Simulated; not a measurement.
**Nudged elastic band run: CH$_{6}$BCl**

input.yaml

```yaml
crystal:
  periodic: [false, false, false]
  atoms:
    - { symbol: B, position_ang: [0.023217, 0.162067, 0.287284] }
    - { symbol: C, position_ang: [0.064281, 0.404025, 1.83077] }
    - { symbol: H, position_ang: [-0.866587, 0.175741, 2.35885] }
    - { symbol: H, position_ang: [0.908321, -0.065492, 2.34507] }
    - { symbol: H, position_ang: [0.214005, 1.492386, 1.937526] }
    - { symbol: H, position_ang: [1.036525, 0.020253, -0.333069] }
    - { symbol: H, position_ang: [-1.002014, 0.262516, -0.321363] }
    - { symbol: Cl, position_ang: [-0.306176, -2.77237, 0.393662] }
    - { symbol: H, position_ang: [-0.505572, -2.865926, 1.660869] }
basis:
  gaussian: { orbitals: "6-31G*" }
hamiltonian:
  xc: cam_b3lyp
neb:
  order_check: false
  images: 7
  f_tol: 0.05
  max_iterations: 60
  final_atoms:
    - { symbol: B, position_ang: [-0.0767103, -0.65775903, -0.78552868] }
    - { symbol: C, position_ang: [-0.010661, 0.01237559, 2.66566194] }
    - { symbol: H, position_ang: [-0.8885395, 0.3130674, 3.24110945] }
    - { symbol: H, position_ang: [0.8777007, 0.05945955, 3.2989463] }
    - { symbol: H, position_ang: [0.11475843, 0.69130205, 1.81775578] }
    - { symbol: H, position_ang: [1.03170879, -0.2281834, -0.78055066] }
    - { symbol: H, position_ang: [-1.04988175, 0.02427719, -0.77088657] }
    - { symbol: Cl, position_ang: [-0.28665267, -2.38942286, -0.83514259] }
    - { symbol: H, position_ang: [-0.1457227, -1.0119165, 2.30823403] }
  initial_path:
    images:
      - { positions_ang: [[0.023217, 0.162067, 0.287284], [0.064281, 0.404025, 1.83077], [-0.866587, 0.175741, 2.35885], [0.908321, -0.065492, 2.34507], [0.214005, 1.492386, 1.937526], [1.036525, 0.020253, -0.333069], [-1.002014, 0.262516, -0.321363], [-0.306176, -2.77237, 0.393662], [-0.505572, -2.865926, 1.660869]] }
      - { positions_ang: [[0.01580165, 0.11396304, 0.21313047], [0.04885993, 0.30855023, 1.85806318], [-0.89849338, 0.0617359, 2.34997379], [0.87482357, -0.21817317, 2.34025275], [0.21870996, 1.38248563, 2.0235864], [1.0327137, 0.00444738, -0.40204653], [-1.011432, 0.18444919, -0.39083159], [-0.29786767, -2.59009849, 0.47710865], [-0.41711577, -2.43415971, 1.6903619]] }
      - { positions_ang: [[0.0083863, 0.06585908, 0.13897694], [0.03343886, 0.21307547, 1.88535636], [-0.93039975, -0.0522692, 2.34109758], [0.84132614, -0.37085434, 2.33543549], [0.22341493, 1.27258526, 2.10964679], [1.0289024, -0.01135825, -0.47102406], [-1.02085001, 0.10638238, -0.46030019], [-0.28955934, -2.40782697, 0.5605553], [-0.32865954, -2.00239343, 1.71985479]] }
      - { positions_ang: [[0.00097095, 0.01775512, 0.06482341], [0.0180178, 0.1176007, 1.91264955], [-0.96230613, -0.1662743, 2.33222136], [0.80782871, -0.52353551, 2.33061824], [0.22811989, 1.16268489, 2.19570719], [1.02509111, -0.02716387, -0.54000159], [-1.03026801, 0.02831557, -0.52976878], [-0.28125102, -2.22555546, 0.64400195], [-0.2402033, -1.57062714, 1.74934769]] }
      - { positions_ang: [[-0.0064444, -0.03034883, -0.00933012], [0.00259673, 0.02212594, 1.93994273], [-0.9942125, -0.2802794, 2.32334515], [0.77433127, -0.67621669, 2.32580098], [0.23282486, 1.05278452, 2.28176758], [1.02127981, -0.04296949, -0.60897912], [-1.03968601, -0.04975124, -0.59923738], [-0.27294269, -2.04328394, 0.7274486], [-0.15174707, -1.13886086, 1.77884058]] }
      - { positions_ang: [[-0.02401087, -0.18720138, -0.20337976], [-0.0007177, 0.01968835, 2.12137253], [-0.96779425, -0.1319427, 2.55278622], [0.80017363, -0.49229763, 2.56908731], [0.20330825, 0.96241391, 2.16576463], [1.02388705, -0.08927297, -0.65187201], [-1.04223495, -0.03124413, -0.64214967], [-0.27637018, -2.12981867, 0.3368008], [-0.15024098, -1.10712477, 1.91118894]] }
      - { positions_ang: [[-0.04157735, -0.34405393, -0.3974294], [-0.00403213, 0.01725077, 2.30280234], [-0.941376, 0.016394, 2.7822273], [0.82601599, -0.30837857, 2.81237364], [0.17379165, 0.87204329, 2.04976168], [1.0264943, -0.13557645, -0.69476489], [-1.04478388, -0.01273702, -0.68506197], [-0.27979768, -2.2163534, -0.053847], [-0.14873489, -1.07538868, 2.04353731]] }
      - { positions_ang: [[-0.05914382, -0.50090648, -0.59147904], [-0.00734657, 0.01481318, 2.48423214], [-0.91495775, 0.1647307, 3.01166837], [0.85185834, -0.12445951, 3.05565997], [0.14427504, 0.78167267, 1.93375873], [1.02910155, -0.18187993, -0.73765778], [-1.04733282, 0.00577008, -0.72797427], [-0.28322517, -2.30288813, -0.44449479], [-0.14722879, -1.04365259, 2.17588567]] }
      - { positions_ang: [[-0.0767103, -0.65775903, -0.78552868], [-0.010661, 0.01237559, 2.66566194], [-0.8885395, 0.3130674, 3.24110945], [0.8777007, 0.05945955, 3.2989463], [0.11475843, 0.69130205, 1.81775578], [1.03170879, -0.2281834, -0.78055066], [-1.04988175, 0.02427719, -0.77088657], [-0.28665267, -2.38942286, -0.83514259], [-0.1457227, -1.0119165, 2.30823403]] }
```

Command:

```bash
$ dft run input.yaml --threads 2 --pin off --max-ram 3072MiB --backend cpu --events-out ev --progress --plain --runs-dir out
```

Output, in part (warnings, iteration lines, the closing report on the highest movable image, with atoms numbered from 0):

```
NEB end point (image 0): max|allowed force component| = 1.642e-2 eV/Å (the criterion of neb.relax_end_points is 1.000e-2)
NEB end point (image 8): max|allowed force component| = 2.889e-2 eV/Å (the criterion of neb.relax_end_points is 1.000e-2)
NEB iter   1: max|band force component| = 1.158e1 eV/Å  barrier→ = 3.6556 eV  barrier← = 4.8386 eV  Δτ_max = 0.2000 Å  (220 SCF iters)
NEB iter   2: max|band force component| = 2.708e0 eV/Å  barrier→ = 2.0025 eV  barrier← = 3.1855 eV  Δτ_max = 0.2000 Å  (199 SCF iters)
NEB iter   3: max|band force component| = 2.467e0 eV/Å  barrier→ = 1.4397 eV  barrier← = 2.6226 eV  Δτ_max = 0.2000 Å  (196 SCF iters)
NEB iter   4: max|band force component| = 2.493e0 eV/Å  barrier→ = 1.0808 eV  barrier← = 2.2638 eV  Δτ_max = 0.1046 Å  (194 SCF iters)
NEB iter   5: max|band force component| = 1.466e0 eV/Å  barrier→ = 0.7599 eV  barrier← = 1.9429 eV  Δτ_max = 0.1016 Å  (194 SCF iters)
NEB iter   6: max|band force component| = 2.862e0 eV/Å  barrier→ = 0.6181 eV  barrier← = 1.8011 eV  Δτ_max = 0.0506 Å  (187 SCF iters)
NEB iter   7: max|band force component| = 6.884e-1 eV/Å  barrier→ = 0.6033 eV  barrier← = 1.7863 eV  Δτ_max = 0.1021 Å  (175 SCF iters)
NEB iter   8: max|band force component| = 2.163e0 eV/Å  barrier→ = 0.5415 eV  barrier← = 1.7245 eV  Δτ_max = 0.0506 Å  (176 SCF iters)
NEB iter   9: max|band force component| = 8.370e-1 eV/Å  barrier→ = 0.5448 eV  barrier← = 1.7278 eV  CI = image 3  Δτ_max = 0.1015 Å  (171 SCF iters)
NEB iter  10: max|band force component| = 6.747e-1 eV/Å  barrier→ = 0.6927 eV  barrier← = 1.8757 eV  CI = image 3  Δτ_max = 0.1019 Å  (182 SCF iters)
NEB iter  11: max|band force component| = 7.961e-1 eV/Å  barrier→ = 0.7942 eV  barrier← = 1.9772 eV  CI = image 3  Δτ_max = 0.0502 Å  (181 SCF iters)
NEB iter  12: max|band force component| = 5.033e-1 eV/Å  barrier→ = 0.8101 eV  barrier← = 1.9931 eV  CI = image 3  Δτ_max = 0.0497 Å  (174 SCF iters)
NEB iter  13: max|band force component| = 1.647e-1 eV/Å  barrier→ = 0.8049 eV  barrier← = 1.9879 eV  CI = image 3  Δτ_max = 0.0305 Å  (172 SCF iters)
NEB iter  14: max|band force component| = 4.747e-2 eV/Å  barrier→ = 0.8017 eV  barrier← = 1.9847 eV  CI = image 3  Δτ_max = 0.0000 Å  (344 SCF iters)
Total energy: -14330.94209032 eV, -526.6524079579 hartree
Atom 0 at    -0.034470    -0.266278     0.269152 Å, force     0.017093     0.028224     0.052999 eV/Å
Atom 1 at    -0.009442     0.051400     1.930418 Å, force     0.012330    -0.034852    -0.027242 eV/Å
Atom 2 at    -0.953591    -0.009049     2.477044 Å, force     0.005940    -0.009686    -0.005656 eV/Å
Atom 3 at     0.810384    -0.321487     2.552079 Å, force    -0.002580     0.006353    -0.017154 eV/Å
Atom 4 at     0.199147     1.115244     1.760284 Å, force    -0.013795     0.010390     0.000006 eV/Å
Atom 5 at     1.036660    -0.154631    -0.228914 Å, force    -0.010254    -0.000529     0.001389 eV/Å
Atom 6 at    -1.042811     0.105641    -0.232994 Å, force     0.010711    -0.003515    -0.007093 eV/Å
Atom 7 at    -0.292691    -2.422848     0.325225 Å, force    -0.009166    -0.008310     0.018373 eV/Å
Atom 8 at    -0.147186    -1.284791     1.307306 Å, force    -0.010279     0.011923    -0.015622 eV/Å
Dipole moment:     0.044927     0.335444     0.407281 e Å
```

It converged. A vibrational analysis at the climbing image gives one clearly imaginary mode, 1070i cm⁻¹: a first-order saddle point. The orbitals stay closed-shell, which can raise the energy where a bond breaks towards radicals; this wasn't checked here.

Final band (atoms are numbered from 1 in the order of the input):

```tsv
image	path coordinate (Å)	energy (kcal/mol)	B1–C2 (Å)	Cl8–H9 (Å)	B1–Cl8 (Å)
0	0.00	0.0	1.56	1.29	2.95
1	0.69	0.6	1.57	1.29	2.96
2	1.37	4.8	1.58	1.30	2.70
3	2.06	18.5	1.69	1.51	2.17
4	2.63	-3.6	2.02	1.97	1.90
5	3.20	-19.1	2.48	2.34	1.78
6	3.77	-25.2	2.87	2.71	1.75
7	4.33	-27.0	3.23	3.09	1.75
8	4.90	-27.3	3.52	3.43	1.75
```

Run time: 2.2 min on 2 threads of Arm Neoverse V1, on a shared host, peak memory 0.13 GiB.
